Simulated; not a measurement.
Ideal-gas functions of C₄H₄S (`C=C1C=C1S`) at 800 K and 1 bar, from a frequency run at PBE0-D4/def2-TZVP.

Molar mass 84.14 g/mol, point group Cs (symmetry number 1), electronic degeneracy 1, moments of inertia 45.171, 202.84, 248.011 u Å². Harmonic wavenumbers (cm⁻¹, unscaled): 173, 225, 331, 430, 526, 578, 699, 751, 754, 863, 960, 1055, 1062, 1123, 1447, 1634, 1880, 2707, 3173, 3261, 3293.

Use S(trans) = R[1.5 ln M + 2.5 ln T − 1.1517]; rotational temperatures θ = 24.2544 K / I; S(rot) = R[ln(√π/σ · √(T³/θAθBθC)) + 1.5]; for each mode x = 1.438777 ν̃/T, S = R[x/(eˣ − 1) − ln(1 − e⁻ˣ)] and H = RT x/(eˣ − 1); 1 cm⁻¹ = 0.0119627 kJ/mol; R = 8.31446 J/(mol·K).

Question: By hand: the entropy, in J/(mol·K).

Answer: Translation 184.7. Rotation: θ = 0.5369, 0.1196, 0.0978 K, giving 121.7. Vibration, mode by mode: 18.06, 15.89, 12.75, 10.66, 9.08, 8.36, 6.94, 6.42, 6.39, 5.45, 4.74, 4.13, 4.09, 3.75, 2.37, 1.82, 1.28, 0.38, 0.19, 0.16, 0.15, in all 123.0. Electronic 0.0. Sum 429.4 J/(mol·K).

Question: By hand: H − E and G − E in kJ/mol, counted from the electronic energy.

Answer: Zero-point energy ½ × 26925 × 0.0119627 = 161.0; thermal vibration 53.3; translation, rotation and pV give 4 RT = 26.6. H − E = 240.9 kJ/mol, and G − E = 240.9 − 800 × 429.4/1000 = -102.6 kJ/mol.

Vibration gives 29 % of the entropy. The sum counts one conformer and one mirror image; others add a mixing term.

Wall-clock times of runs on this molecule (9 atoms): PBE0-D4/def2-TZVP relaxation, 31 s; PBE0-D4/def2-TZVP vibrational analysis, 2.9 min. They ran on 2 threads of Arm Neoverse V1. The hosts were shared, and the program was a development build.
